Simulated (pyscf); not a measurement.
Single points on ωB97X-D3(BJ)/def2-SVP structures (PySCF, gas phase).

Q: For `[NH2][Ga]([F])[Cl]` + `[ClH]` → `[NH2][Ga]([Cl])[Cl]` + `[FH]`, a four-centre exchange (singlet surface; F–Ga, Cl–H broken, Cl–Ga, F–H formed), PBE/def2-TZVP gives ΔE‡ = -5.8 kcal/mol and ΔE = -6.5 kcal/mol (zero: the separated reactants). In which direction and how far do r²SCAN/def2-TZVP, B3LYP-D3(BJ)/def2-TZVP, ωB97M-D3(BJ)/def2-TZVP move these?

A: r²SCAN: ΔE‡ = -6.6 kcal/mol, ΔE = -6.7 kcal/mol; B3LYP-D3(BJ): ΔE‡ = -3.4 kcal/mol, ΔE = -7.0 kcal/mol; ωB97M-D3(BJ): ΔE‡ = -2.7 kcal/mol, ΔE = -7.0 kcal/mol. PBE's barrier lies among them. Its reaction energy is slightly less negative than all three, and closest to r²SCAN's. On the reactant side the descent ends in a bound adduct, 8.3 kcal/mol under the separated species and 3.2 kcal/mol under the saddle at ωB97X-D3(BJ)/def2-TZVP. On the product side the descent ends in an adduct with a F–Ga contact, 8.3 kcal/mol under the separated species and 12.2 kcal/mol under the saddle at ωB97X-D3(BJ)/def2-TZVP. At PBE, r²SCAN, B3LYP-D3(BJ), ωB97M-D3(BJ) the saddle lies under the separated reactants, which points to a path from their complex (located at ωB97X-D3(BJ) alone). What is counted as broken (F–Ga) persists as a longer contact in the product adduct; parting that adduct is a step of its own. At ωB97X-D3(BJ)/def2-TZVP the barrier from the zero used here is -5.1 kcal/mol. This is the saddle that the search found; another between the same sides may lie lower. Elements up to Kr have no core potential and no relativistic terms here.
